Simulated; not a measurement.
Nudged elastic band run: C3H6S

The input (input.yaml):

```yaml
crystal:
  periodic: [false, false, false]
  atoms:
    - { symbol: C, position_ang: [-0.555629, 1.047249, 0.048364] }
    - { symbol: C, position_ang: [-0.207473, -0.409206, 0.410607] }
    - { symbol: C, position_ang: [0.953596, -0.914122, -0.39006] }
    - { symbol: S, position_ang: [0.936727, -2.172448, -1.438592] }
    - { symbol: H, position_ang: [-0.884522, 1.120482, -1.007536] }
    - { symbol: H, position_ang: [-1.374575, 1.421911, 0.693481] }
    - { symbol: H, position_ang: [0.317119, 1.719448, 0.181178] }
    - { symbol: H, position_ang: [-1.078827, -1.078239, 0.266444] }
    - { symbol: H, position_ang: [0.081773, -0.450121, 1.487113] }
    - { symbol: H, position_ang: [1.894811, -0.336154, -0.248099] }
basis:
  gaussian: { orbitals: cc-pVDZ }
hamiltonian:
  xc: pbe
  dispersion: d4
neb:
  order_check: false
  images: 5
  f_tol: 0.03
  max_iterations: 60
  final_atoms:
    - { symbol: C, position_ang: [-0.44425909, 1.08929867, 0.16915934] }
    - { symbol: C, position_ang: [-0.2708033, -0.4316151, 0.33975894] }
    - { symbol: C, position_ang: [0.78286453, -0.97663443, -0.57515615] }
    - { symbol: S, position_ang: [2.15716176, -1.7458006, -0.12478582] }
    - { symbol: H, position_ang: [-0.69112511, 1.35694949, -0.87892333] }
    - { symbol: H, position_ang: [-1.26317607, 1.4603593, 0.81643193] }
    - { symbol: H, position_ang: [0.4855319, 1.62447965, 0.44720258] }
    - { symbol: H, position_ang: [-1.23324323, -0.93181518, 0.07890973] }
    - { symbol: H, position_ang: [-0.02578878, -0.69349769, 1.38789024] }
    - { symbol: H, position_ang: [0.58583737, -0.80292413, -1.65758746] }
  initial_path:
    images:
      - { positions_ang: [[-0.555629, 1.047249, 0.048364], [-0.207473, -0.409206, 0.410607], [0.953596, -0.914122, -0.39006], [0.936727, -2.172448, -1.438592], [-0.884522, 1.120482, -1.007536], [-1.374575, 1.421911, 0.693481], [0.317119, 1.719448, 0.181178], [-1.078827, -1.078239, 0.266444], [0.081773, -0.450121, 1.487113], [1.894811, -0.336154, -0.248099]] }
      - { positions_ang: [[-0.56034643, 1.00257579, 0.01070315], [-0.18544752, -0.38747678, 0.45771361], [0.94392957, -0.92581668, -0.35968437], [0.99237601, -1.70035538, -1.60317724], [-0.93846834, 1.00005251, -1.03437317], [-1.38106575, 1.42512665, 0.64202514], [0.28712975, 1.70314597, 0.05541389], [-1.03272928, -1.05751896, 0.39911665], [0.15096895, -0.33469874, 1.51748246], [1.80665305, -0.77623438, -0.08232013]] }
      - { positions_ang: [[-0.56506386, 0.95790257, -0.0269577], [-0.16342203, -0.36574755, 0.50482021], [0.93426313, -0.93751135, -0.32930873], [1.04802501, -1.22826275, -1.76776247], [-0.99241469, 0.87962303, -1.06121033], [-1.3875565, 1.4283423, 0.59056928], [0.2571405, 1.68684394, -0.07035023], [-0.98663155, -1.03679892, 0.5317893], [0.22016489, -0.21927649, 1.54785191], [1.7184951, -1.21631476, 0.08345875]] }
      - { positions_ang: [[-0.5697813, 0.91322936, -0.06461855], [-0.14139655, -0.34401833, 0.55192682], [0.9245967, -0.94920603, -0.2989331], [1.10367402, -0.75617013, -1.93234771], [-1.04636103, 0.75919354, -1.0880475], [-1.39404725, 1.43155794, 0.53911342], [0.22715126, 1.6705419, -0.19611434], [-0.94053383, -1.01607888, 0.66446196], [0.28936084, -0.10385423, 1.57822137], [1.63033716, -1.65639514, 0.24923762]] }
      - { positions_ang: [[-0.52794056, 0.97191913, 0.01330742], [-0.18453213, -0.37321725, 0.48120419], [0.87735264, -0.95834883, -0.39100745], [1.4548366, -1.08604695, -1.32982708], [-0.92794906, 0.95844553, -1.01833944], [-1.35042352, 1.4411584, 0.63155292], [0.31327814, 1.65518782, 0.01832464], [-1.03810363, -0.98799098, 0.46927788], [0.18431096, -0.30040205, 1.51477766], [1.28217056, -1.3719048, -0.38637074]] }
      - { positions_ang: [[-0.48609982, 1.0306089, 0.09123338], [-0.22766772, -0.40241617, 0.41048157], [0.83010859, -0.96749163, -0.4830818], [1.80599918, -1.41592377, -0.72730645], [-0.80953708, 1.15769751, -0.94863139], [-1.3067998, 1.45075885, 0.72399242], [0.39940502, 1.63983374, 0.23276361], [-1.13567343, -0.95990308, 0.2740938], [0.07926109, -0.49694987, 1.45133395], [0.93400397, -1.08741446, -1.0219791]] }
      - { positions_ang: [[-0.44425909, 1.08929867, 0.16915934], [-0.2708033, -0.4316151, 0.33975894], [0.78286453, -0.97663443, -0.57515615], [2.15716176, -1.7458006, -0.12478582], [-0.69112511, 1.35694949, -0.87892333], [-1.26317607, 1.4603593, 0.81643193], [0.4855319, 1.62447965, 0.44720258], [-1.23324323, -0.93181518, 0.07890973], [-0.02578878, -0.69349769, 1.38789024], [0.58583737, -0.80292413, -1.65758746]] }
```

Command:

```bash
$ dft run input.yaml --threads 1 --pin off --max-ram 2048MiB --backend cpu --events-out ev --progress --plain --runs-dir out
```

Output, in part (warnings, iteration lines, the closing report on the highest movable image, with atoms numbered from 0):

```
NEB end point (image 0): max|allowed force component| = 7.450e-3 eV/Å (the criterion of neb.relax_end_points is 1.000e-2)
NEB end point (image 6): max|allowed force component| = 8.951e-3 eV/Å (the criterion of neb.relax_end_points is 1.000e-2)
NEB iter   1: max|band force component| = 1.250e2 eV/Å  barrier→ = 41.3218 eV  barrier← = 41.3219 eV  Δτ_max = 0.2000 Å  (197 SCF iters)
NEB iter   2: max|band force component| = 4.181e1 eV/Å  barrier→ = 16.7180 eV  barrier← = 16.7181 eV  Δτ_max = 0.1847 Å  (160 SCF iters)
NEB iter   3: max|band force component| = 2.271e1 eV/Å  barrier→ = 8.9405 eV  barrier← = 8.9406 eV  Δτ_max = 0.1934 Å  (160 SCF iters)
NEB iter   4: max|band force component| = 1.109e1 eV/Å  barrier→ = 4.4505 eV  barrier← = 4.4505 eV  Δτ_max = 0.1897 Å  (169 SCF iters)
NEB iter   5: max|band force component| = 4.606e0 eV/Å  barrier→ = 2.4159 eV  barrier← = 2.4160 eV  Δτ_max = 0.1665 Å  (152 SCF iters)
NEB iter   6: max|band force component| = 3.146e0 eV/Å  barrier→ = 1.3263 eV  barrier← = 1.3264 eV  Δτ_max = 0.2000 Å  (165 SCF iters)
NEB iter   7: max|band force component| = 3.115e0 eV/Å  barrier→ = 0.6122 eV  barrier← = 0.6123 eV  Δτ_max = 0.2000 Å  (170 SCF iters)
NEB iter   8: max|band force component| = 1.718e0 eV/Å  barrier→ = 0.1183 eV  barrier← = 0.1184 eV  Δτ_max = 0.1023 Å  (173 SCF iters)
NEB iter   9: max|band force component| = 6.694e-1 eV/Å  barrier→ = 0.0543 eV  barrier← = 0.0544 eV  Δτ_max = 0.0349 Å  (138 SCF iters)
NEB iter  10: max|band force component| = 2.788e-1 eV/Å  barrier→ = 0.0445 eV  barrier← = 0.0446 eV  CI = image 5  Δτ_max = 0.2000 Å  (132 SCF iters)
NEB iter  11: max|band force component| = 1.739e0 eV/Å  barrier→ = 0.4267 eV  barrier← = 0.4268 eV  CI = image 3  Δτ_max = 0.0998 Å  (161 SCF iters)
NEB iter  12: max|band force component| = 9.331e-1 eV/Å  barrier→ = 0.0826 eV  barrier← = 0.0826 eV  CI = image 3  Δτ_max = 0.1980 Å  (149 SCF iters)
NEB iter  13: max|band force component| = 1.383e0 eV/Å  barrier→ = 0.1628 eV  barrier← = 0.1629 eV  CI = image 2  Δτ_max = 0.0996 Å  (158 SCF iters)
NEB iter  14: max|band force component| = 1.119e0 eV/Å  barrier→ = 0.0885 eV  barrier← = 0.0886 eV  CI = image 2  Δτ_max = 0.1015 Å  (151 SCF iters)
NEB iter  15: max|band force component| = 1.969e-1 eV/Å  barrier→ = 0.0608 eV  barrier← = 0.0609 eV  CI = image 2  Δτ_max = 0.0630 Å  (153 SCF iters)
NEB iter  16: max|band force component| = 1.493e-1 eV/Å  barrier→ = 0.0600 eV  barrier← = 0.0601 eV  CI = image 2  Δτ_max = 0.0348 Å  (151 SCF iters)
NEB iter  17: max|band force component| = 1.090e-1 eV/Å  barrier→ = 0.0599 eV  barrier← = 0.0600 eV  CI = image 2  Δτ_max = 0.0146 Å  (155 SCF iters)
NEB iter  18: max|band force component| = 6.991e-2 eV/Å  barrier→ = 0.0595 eV  barrier← = 0.0596 eV  CI = image 2  Δτ_max = 0.0215 Å  (151 SCF iters)
NEB iter  19: max|band force component| = 7.456e-2 eV/Å  barrier→ = 0.0594 eV  barrier← = 0.0595 eV  CI = image 2  Δτ_max = 0.0108 Å  (151 SCF iters)
NEB iter  20: max|band force component| = 7.148e-2 eV/Å  barrier→ = 0.0593 eV  barrier← = 0.0594 eV  CI = image 2  Δτ_max = 0.0056 Å  (124 SCF iters)
NEB iter  21: max|band force component| = 2.427e-2 eV/Å  barrier→ = 0.0593 eV  barrier← = 0.0594 eV  CI = image 2  Δτ_max = 0.0000 Å  (271 SCF iters)
Total energy: -14034.81071631 eV, -515.7697806879 hartree
Atom 0 at    -0.589005     1.018278    -0.029244 Å, force     0.001636    -0.001338     0.000488 eV/Å
Atom 1 at    -0.140286    -0.355084     0.503559 Å, force     0.001414    -0.001494    -0.005660 eV/Å
Atom 2 at     0.965108    -0.970663    -0.318766 Å, force     0.001357     0.002256     0.011139 eV/Å
Atom 3 at     0.862194    -1.345918    -1.911274 Å, force    -0.001485    -0.001069    -0.005166 eV/Å
Atom 4 at    -0.912096     0.928692    -1.084858 Å, force    -0.000015     0.000594    -0.000706 eV/Å
Atom 5 at    -1.433986     1.409836     0.570685 Å, force    -0.000214     0.000417     0.001128 eV/Å
Atom 6 at     0.239022     1.754188     0.016472 Å, force    -0.000825     0.000404    -0.000318 eV/Å
Atom 7 at    -1.010097    -1.048525     0.476700 Å, force     0.000032    -0.000193     0.000476 eV/Å
Atom 8 at     0.183406    -0.275172     1.562081 Å, force    -0.000772     0.000367     0.000638 eV/Å
Atom 9 at     1.918741    -1.166833     0.217544 Å, force    -0.001130     0.000057    -0.002019 eV/Å
Dipole moment:    -0.082937     0.159281     0.429086 e Å
```

The run converged. The profile has 2 maxima (images 2, 5) with wells between them (image 3): this band takes more than one step, which may be the mechanism or a detour left from its start path. A structure lower than the last end lies on the path between it and the top, so the climb from that side starts below the end, which may itself be a saddle point or a shallow side well. A vibrational analysis at the climbing image gives one clearly imaginary mode, 130i cm⁻¹: a first-order saddle point.

Final band (atoms are numbered from 1 in the order of the input):

| image | path coordinate (Å) | energy (eV) | dihedral H9–C2–C3–S4 (°) |
| --- | --- | --- | --- |
| 0 | 0.00 | 0.000 | 123 |
| 1 | 0.73 | 0.027 | 151 |
| 2 | 1.46 | 0.059 | 176 |
| 3 | 2.60 | -0.032 | -141 |
| 4 | 3.74 | 0.001 | -95 |
| 5 | 4.89 | 0.050 | -47 |
| 6 | 6.03 | 0.000 | -4 |

Time of the run: 5 min on 1 thread of Arm Neoverse V1 (shared host), peak memory 0.13 GiB.
